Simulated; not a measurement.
# Nudged elastic band run: CH5B

Input file:

```yaml
crystal:
  periodic: [false, false, false]
  atoms:
    - { symbol: B, position_ang: [0.250211, -3.3e-05, 0.35] }
    - { symbol: H, position_ang: [-0.029494, -0.217613, 1.489828] }
    - { symbol: C, position_ang: [1.742677, 0.042198, -0.084652] }
    - { symbol: H, position_ang: [2.139227, -0.982508, -0.007795] }
    - { symbol: H, position_ang: [1.933042, 0.388719, -1.10061] }
    - { symbol: H, position_ang: [2.359605, 0.619719, 0.612656] }
    - { symbol: H, position_ang: [-0.644266, 0.14942, -0.424527] }
basis:
  gaussian: { orbitals: def2-mTZVP }
hamiltonian:
  xc: b3lyp
neb:
  order_check: false
  images: 5
  f_tol: 0.03
  max_iterations: 60
  final_atoms:
    - { symbol: B, position_ang: [-1.51552538, 0.02907038, 0.34207663] }
    - { symbol: H, position_ang: [1.3024579, 0.29816639, 0.96000112] }
    - { symbol: C, position_ang: [2.10176109, 0.07478523, 0.25166123] }
    - { symbol: H, position_ang: [2.0325015, -0.96420936, -0.06823538] }
    - { symbol: H, position_ang: [2.01938274, 0.72997344, -0.61540436] }
    - { symbol: H, position_ang: [3.06240408, 0.23926335, 0.73852834] }
    - { symbol: H, position_ang: [-1.25197993, -0.40714743, -0.77372759] }
  initial_path:
    images:
      - { positions_ang: [[0.250211, -3.3e-05, 0.35], [-0.029494, -0.217613, 1.489828], [1.742677, 0.042198, -0.084652], [2.139227, -0.982508, -0.007795], [1.933042, 0.388719, -1.10061], [2.359605, 0.619719, 0.612656], [-0.644266, 0.14942, -0.424527]] }
      - { positions_ang: [[0.16666296, 0.00288735, 0.23480903], [0.20163709, -0.14121303, 1.40170301], [1.75850412, 0.02633325, 0.00615558], [2.12946762, -1.00686083, 0.00267283], [1.84005243, 0.42478593, -0.99794675], [2.42862155, 0.58986673, 0.6660033], [-0.77394376, 0.1041026, -0.47849698]] }
      - { positions_ang: [[0.08311491, 0.00580771, 0.11961805], [0.43276818, -0.06481306, 1.31357801], [1.77433124, 0.01046851, 0.09696315], [2.11970823, -1.03121365, 0.01314066], [1.74706287, 0.46085286, -0.8952835], [2.4976381, 0.56001445, 0.71935059], [-0.90362152, 0.0587852, -0.53246696]] }
      - { positions_ang: [[-0.00043313, 0.00872806, 0.00442708], [0.66389927, 0.0115869, 1.22545302], [1.79015835, -0.00539624, 0.18777073], [2.10994885, -1.05556648, 0.02360849], [1.6540733, 0.49691979, -0.79262025], [2.56665465, 0.53016218, 0.77269789], [-1.03329929, 0.0134678, -0.58643695]] }
      - { positions_ang: [[-0.50546388, 0.01550883, 0.11697693], [0.87675214, 0.1071134, 1.13696905], [1.89402593, 0.02133092, 0.20906756], [2.08413306, -1.02511411, -0.00700613], [1.77584312, 0.57460434, -0.73354829], [2.73190446, 0.4331959, 0.76130804], [-1.10619283, -0.12673728, -0.64886716]] }
      - { positions_ang: [[-1.01049463, 0.02228961, 0.22952678], [1.08960502, 0.2026399, 1.04848508], [1.99789351, 0.04805807, 0.2303644], [2.05831728, -0.99466174, -0.03762076], [1.89761293, 0.65228889, -0.67447632], [2.89715427, 0.33622962, 0.74991819], [-1.17908638, -0.26694235, -0.71129737]] }
      - { positions_ang: [[-1.51552538, 0.02907038, 0.34207663], [1.3024579, 0.29816639, 0.96000112], [2.10176109, 0.07478523, 0.25166123], [2.0325015, -0.96420936, -0.06823538], [2.01938274, 0.72997344, -0.61540436], [3.06240408, 0.23926335, 0.73852834], [-1.25197993, -0.40714743, -0.77372759]] }
```

Command:

```bash
$ dft run input.yaml --threads 1 --pin off --max-ram 2048MiB --backend cpu --events-out ev --progress --plain --runs-dir out
```

Output, in part (warnings, iteration lines, the closing report on the highest movable image, with atoms numbered from 0):

```
NEB end point (image 0): max|allowed force component| = 9.751e-3 eV/Å (the criterion of neb.relax_end_points is 1.000e-2)
NEB end point (image 6): max|allowed force component| = 2.345e-2 eV/Å (the criterion of neb.relax_end_points is 1.000e-2)
NEB iter   1: max|band force component| = 9.805e0 eV/Å  barrier→ = 6.5972 eV  barrier← = 2.8600 eV  Δτ_max = 0.1958 Å  (159 SCF iters)
NEB iter   2: max|band force component| = 4.684e0 eV/Å  barrier→ = 5.3427 eV  barrier← = 1.6055 eV  Δτ_max = 0.1812 Å  (133 SCF iters)
NEB iter   3: max|band force component| = 2.685e0 eV/Å  barrier→ = 4.6235 eV  barrier← = 0.8863 eV  Δτ_max = 0.2000 Å  (122 SCF iters)
NEB iter   4: max|band force component| = 1.447e0 eV/Å  barrier→ = 4.1803 eV  barrier← = 0.4431 eV  Δτ_max = 0.1864 Å  (122 SCF iters)
NEB iter   5: max|band force component| = 5.299e-1 eV/Å  barrier→ = 3.9976 eV  barrier← = 0.2604 eV  Δτ_max = 0.2000 Å  (121 SCF iters)
NEB iter   6: max|band force component| = 1.473e0 eV/Å  barrier→ = 4.3546 eV  barrier← = 0.6174 eV  Δτ_max = 0.1013 Å  (119 SCF iters)
NEB iter   7: max|band force component| = 6.010e-1 eV/Å  barrier→ = 4.3429 eV  barrier← = 0.6057 eV  Δτ_max = 0.0690 Å  (121 SCF iters)
NEB iter   8: max|band force component| = 2.919e-1 eV/Å  barrier→ = 4.2874 eV  barrier← = 0.5502 eV  CI = image 3  Δτ_max = 0.0946 Å  (107 SCF iters)
NEB iter   9: max|band force component| = 4.193e-1 eV/Å  barrier→ = 4.2694 eV  barrier← = 0.5322 eV  CI = image 3  Δτ_max = 0.0474 Å  (114 SCF iters)
NEB iter  10: max|band force component| = 3.144e-1 eV/Å  barrier→ = 4.2610 eV  barrier← = 0.5238 eV  CI = image 3  Δτ_max = 0.0530 Å  (110 SCF iters)
NEB iter  11: max|band force component| = 6.806e-2 eV/Å  barrier→ = 4.2564 eV  barrier← = 0.5192 eV  CI = image 3  Δτ_max = 0.0138 Å  (111 SCF iters)
NEB iter  12: max|band force component| = 6.861e-2 eV/Å  barrier→ = 4.2559 eV  barrier← = 0.5187 eV  CI = image 3  Δτ_max = 0.0069 Å  (101 SCF iters)
NEB iter  13: max|band force component| = 5.895e-2 eV/Å  barrier→ = 4.2557 eV  barrier← = 0.5185 eV  CI = image 3  Δτ_max = 0.0069 Å  (105 SCF iters)
NEB iter  14: max|band force component| = 3.735e-2 eV/Å  barrier→ = 4.2557 eV  barrier← = 0.5185 eV  CI = image 3  Δτ_max = 0.0069 Å  (105 SCF iters)
NEB iter  15: max|band force component| = 1.245e-2 eV/Å  barrier→ = 4.2557 eV  barrier← = 0.5185 eV  CI = image 3  Δτ_max = 0.0000 Å  (210 SCF iters)
Total energy: -1790.78358538 eV, -65.8100829262 hartree
Atom 0 at    -0.353442     0.061339     0.467172 Å, force     0.000301     0.001425    -0.000227 eV/Å
Atom 1 at     0.771741     0.296855     1.025655 Å, force    -0.000944    -0.003174     0.000394 eV/Å
Atom 2 at     1.731630     0.018444     0.102167 Å, force     0.001364     0.005412    -0.002230 eV/Å
Atom 3 at     1.827163    -1.026488    -0.178268 Å, force    -0.002239    -0.001569     0.000197 eV/Å
Atom 4 at     1.758559     0.677789    -0.760569 Å, force     0.001048    -0.000729    -0.000532 eV/Å
Atom 5 at     2.492777     0.297649     0.829356 Å, force    -0.000394    -0.000180     0.001088 eV/Å
Atom 6 at    -0.477426    -0.325686    -0.650613 Å, force     0.000863    -0.001184     0.001311 eV/Å
Dipole moment:     0.442181    -0.071550    -0.259527 e Å
```

The run converged. Neighbouring images differ by up to 2.7 eV, so the band resolves the path poorly. A vibrational analysis at the climbing image gives one clearly imaginary mode, 1079i cm⁻¹: a first-order saddle point. The orbitals stay closed-shell, which can raise the energy where a bond breaks towards radicals; this wasn't checked here.

Final band (atoms are numbered from 1 in the order of the input):

```
image  path coordinate (Å)  energy (kcal/mol)  B1–H2 (Å)  B1–C3 (Å)  H2–C3 (Å)
    0                 0.00                0.0       1.19       1.56       2.38
    1                 0.70                0.0       1.19       1.55       2.41
    2                 1.39               35.9       1.13       1.63       1.86
    3                 2.09               98.1       1.28       2.12       1.36
    4                 2.69               88.6       1.82       2.65       1.12
    5                 3.28               86.4       2.39       3.17       1.09
    6                 3.88               86.2       2.90       3.62       1.09
```

Run time: 84 s on 1 thread of Arm Neoverse V1 (shared host), peak memory 0.094 GiB.
